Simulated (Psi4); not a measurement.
# [CF3]+ (SMILES F[C+](F)F): HF/def2-SVPD

What is the vertical ionisation energy of [CF3]+ at HF/def2-SVPD? 

The calculation is run with Psi4 1.11.

2 further runs of the same task are left out: 2 set aside as unsound or not needed.

### 1 The molecule

[CF3]+: 4 atoms, total charge +1, spin state singlet. As SMILES, `F[C+](F)F`. The shape is that of a PBE0-D4/def2-TZVP optimisation.

Bond lengths: F1–C2 1.230 Å, C2–F3 1.230 Å, C2–F4 1.230 Å. Angles: F1–C2–F3 120.0°, F1–C2–F4 120.0°, F3–C2–F4 120.0°.

### 2 The energy at HF/def2-SVPD

The input, cf3.xyz:

```xyz
4
CF3
F      0.698600    -0.114600     1.005400
C      0.000000     0.000000     0.000000
F     -0.609500    -0.973400    -0.439400
F     -0.089000     1.088000    -0.566000
```

The input, calc.py:

```python
import psi4

psi4.set_memory('1600 MB')
psi4.set_num_threads(1)
psi4.core.set_output_file('output.dat', False)

with open('cf3.xyz') as f:
    atoms = ''.join(f.readlines()[2:])
geom = psi4.geometry('1 1\n' + atoms + 'symmetry c1')

psi4.set_options({
    'puream': True,
    'e_convergence': 1e-09,
    'd_convergence': 1e-08,
    'scf_type': 'pk',
})

e, wfn = psi4.energy('hf/def2-SVPD', return_wfn=True)
psi4.oeprop(wfn, 'QUADRUPOLE', 'MULLIKEN_CHARGES', 'DIPOLE', title='HF')
print(f'hf/def2-SVPD energy: {e:.10f} Eh')
```

Started as:

```
$ python calc.py
```

output.dat:

```text
[...]
  Running in c1 symmetry.
[...]
  Nuclear repulsion =  130.092792016670501
[...]
  Multiplicity = 1
[...]
  Nalpha       = 16
  Nbeta        = 16
[...]
    Number of basis functions: 89
[...]
   @RHF iter   1:  -335.40601230431133    5.05905e-01   6.72323e-03 ADIIS/DIIS
[...]
   @RHF iter  10:  -335.55149467612108   -1.59162e-12   7.95728e-09 DIIS
[...]
    Orbital Energies [Eh]
    ---------------------
    Doubly Occupied:
       1A    -26.742407     2A    -26.742406     3A    -26.742240
       4A    -11.966125     5A     -2.146020     6A     -2.043531
       7A     -2.043527     8A     -1.322826     9A     -1.248737
      10A     -1.248732    11A     -1.193845    12A     -1.082641
      13A     -1.082633    14A     -1.055333    15A     -1.055330
      16A     -1.033591
[...]
  @RHF Final Energy:  -335.55149467612108
   => Energetics <=
    Nuclear Repulsion Energy =            130.0927920166705007
    One-Electron Energy =                -713.7887282460881124
    Two-Electron Energy =                 248.1444415532965309
    Total Energy =                       -335.5514946761210808
[...]
 Multipole Moments:
 ------------------------------------------------------------------------------------
     Multipole            Electronic (a.u.)      Nuclear  (a.u.)        Total (a.u.)
 ------------------------------------------------------------------------------------
 L = 1.  Multiply by 2.5417464519 to convert [e a0] to [Debye]
 Dipole X            :         -0.0000457           -0.0000164           -0.0000621
 Dipole Y            :          0.0000129            0.0000000            0.0000129
 Dipole Z            :          0.0000039            0.0000000            0.0000039
 Magnitude           :                                                    0.0000636
 L = 2.  Multiply by 1.3450342976 to convert [e a0^2] to [Debye ang]
 Quadrupole XX       :        -40.0253366           27.8795848          -12.1457519
 Quadrupole XY       :        -13.4168985           13.3827856           -0.0341129
[...]
  Mulliken Charges: (a.u.)
   Center  Symbol    Alpha    Beta     Spin     Total
       1     F     4.67626  4.67626  0.00000 -0.35252
       2     C     1.97118  1.97118  0.00000  2.05764
       3     F     4.67629  4.67629  0.00000 -0.35258
       4     F     4.67627  4.67627  0.00000 -0.35254
   Total alpha = 16.00000, Total beta = 16.00000, Total charge =  1.00000
```

On the terminal:

```text
hf/def2-SVPD energy: -335.5514946761 Eh
```

Run time: 2.3 s. Hardware: 1 thread of INTEL XEON PLATINUM 8581C at 2.10GHz (Emerald Rapids), shared host; peak memory 0.3 GiB.

### 3 Doublet [CF3]2+: energy and forces at UHF/def2-SVPD

The input, input.json:

```json
{
 "schema_name": "qcschema_input",
 "schema_version": 1,
 "molecule": {
  "schema_name": "qcschema_molecule",
  "schema_version": 2,
  "symbols": ["F", "C", "F", "F"],
  "geometry": [1.32016267, -0.21656261, 1.89993065, 0.0, 0.0, 0.0, -1.15178807, -1.83945941, -0.83034566, -0.16818563, 2.05602202, -1.06958499],
  "molecular_charge": 2,
  "molecular_multiplicity": 2,
  "fix_symmetry": "c1"
 },
 "driver": "gradient",
 "model": {
  "method": "hf",
  "basis": "def2-SVPD"
 },
 "keywords": {
  "reference": "uhf",
  "puream": true,
  "e_convergence": 1e-09,
  "d_convergence": 1e-08,
  "scf_type": "pk",
  "maxiter": 200
 }
}
```

Started as:

```
$ psi4 --qcschema input.json -n 1 --memory 1600MB
```

stdout:

```text
[...]
  Running in c1 symmetry.
[...]
  Nuclear repulsion =  130.092792062565593
[...]
  Multiplicity = 2
[...]
  Nalpha       = 16
  Nbeta        = 15
[...]
    Number of basis functions: 89
[...]
   @UHF iter   1:  -334.36255356588509    1.54936e+00   7.66921e-03 DIIS/ADIIS
[...]
   @UHF iter  14:  -334.57234250540523   -1.68825e-11   8.42784e-09 DIIS
[...]
   @S^2 Observed:                7.864980594E-01
[...]
    Orbital Energies [Eh]
    ---------------------
    Alpha Occupied:
       1A    -27.184768     2A    -27.184762     3A    -27.184597
       4A    -12.347619     5A     -2.552169     6A     -2.458109
       7A     -2.458100     8A     -1.707722     9A     -1.649836
      10A     -1.649828    11A     -1.576151    12A     -1.509919
      13A     -1.509915    14A     -1.486117    15A     -1.457195
      16A     -1.457188
    Alpha Virtual:
      17A     -0.563381    18A     -0.391481    19A     -0.238509
      20A     -0.234992    21A     -0.234983    22A     -0.225720
      23A     -0.163691    24A     -0.163688    25A     -0.145818
[...]
  @UHF Final Energy:  -334.57234250540523
   => Energetics <=
    Nuclear Repulsion Energy =            130.0927920625655929
    One-Electron Energy =                -701.0129492101950746
    Two-Electron Energy =                 236.3478146422241934
    Total Energy =                       -334.5723425054052313
  UHF NO Occupations:
  HONO-2 :   14  A 1.9916202
  HONO-1 :   15  A 1.9916184
[...]
 Multipole Moments:
 ------------------------------------------------------------------------------------
     Multipole            Electronic (a.u.)      Nuclear  (a.u.)        Total (a.u.)
 ------------------------------------------------------------------------------------
 L = 1.  Multiply by 2.5417464519 to convert [e a0] to [Debye]
 Dipole X            :         -0.0000713           -0.0000164           -0.0000877
 Dipole Y            :          0.0000114            0.0000000            0.0000114
 Dipole Z            :         -0.0000293            0.0000000           -0.0000293
 Magnitude           :                                                    0.0000931
[...]
  -Total Gradient:
     Atom            X                  Y                   Z
    ------   -----------------  -----------------  -----------------
       1        0.017754807210    -0.002906527214     0.025543879162
       2       -0.000006441795     0.000015252754     0.000005670254
       3       -0.015497499050    -0.024763584071    -0.011172739225
       4       -0.002250866364     0.027654858532    -0.014376810189
[...]
```

The result, in JSON:

```text
{
 "driver": "gradient",
 "model": {
  "method": "hf",
  "basis": "def2-SVPD"
 },
 "success": true,
 "return_result": [0.017754807209622414, -0.0029065272137053233, 0.02554387916183276, -6.441794602854558e-06, 1.5252754410231953e-05, 5.6702538185617545e-06, -0.0154974990502032, -0.024763584070763178, -0.011172739224916184, -0.0022508663644860843, 0.02765485853217342, -0.014376810189043077],
 "properties": {
  "calcinfo_nbasis": 89,
  "calcinfo_nmo": 89,
  "calcinfo_nalpha": 16,
  "calcinfo_nbeta": 15,
  "calcinfo_natom": 4,
  "nuclear_repulsion_energy": 130.0927920625656,
  "return_energy": -334.57234250540523,
  "return_gradient": [0.017754807209622414, -0.0029065272137053233, 0.02554387916183276, -6.441794602854558e-06, 1.5252754410231953e-05, 5.6702538185617545e-06, -0.0154974990502032, -0.024763584070763178, -0.011172739224916184, -0.0022508663644860843, 0.02765485853217342, -0.014376810189043077],
  "scf_one_electron_energy": -701.0129492101951,
  "scf_two_electron_energy": 236.3478146422242,
  "scf_dipole_moment": [-8.76708064673215e-05, 1.1379815676226812e-05, -2.9321069979326708e-05],
  "scf_total_energy": -334.57234250540523,
  "scf_total_gradient": [0.017754807209622414, -0.0029065272137053233, 0.02554387916183276, -6.441794602854558e-06, 1.5252754410231953e-05, 5.6702538185617545e-06, -0.0154974990502032, -0.024763584070763178, -0.011172739224916184, -0.0022508663644860843, 0.02765485853217342, -0.014376810189043077],
  "scf_iterations": 14
 }
}
```

It took 4.8 s on 1 thread of INTEL XEON PLATINUM 8581C at 2.10GHz (Emerald Rapids), shared host; peak memory 0.3 GiB.

### 4 What came out

Level: HF/def2-SVPD.

| quantity | value |
| --- | --- |
| singlet [CF3]+: total energy | -335.55149 Eh |
| singlet [CF3]+: HOMO energy | -28.13 eV |
| singlet [CF3]+: LUMO energy | -5.69 eV |
| singlet [CF3]+: HOMO–LUMO gap | 22.43 eV |
| doublet [CF3]2+: total energy | -334.57234 Eh |
| doublet [CF3]2+: HOMO energy (highest over α and β) | -34.79 eV |
| doublet [CF3]2+: LUMO energy (lowest over α and β) | -25.20 eV |
| doublet [CF3]2+: ⟨S²⟩ | 0.786 |
| doublet [CF3]2+: largest force on an atom | 1.608 eV/Å |
| vertical ionisation energy (to the doublet dication) | 26.644 eV |

Removing an electron at fixed nuclei costs 26.64 eV (614 kcal/mol). The negative HOMO energy of the first species, 28.13 eV, lies 1.48 eV above that difference.
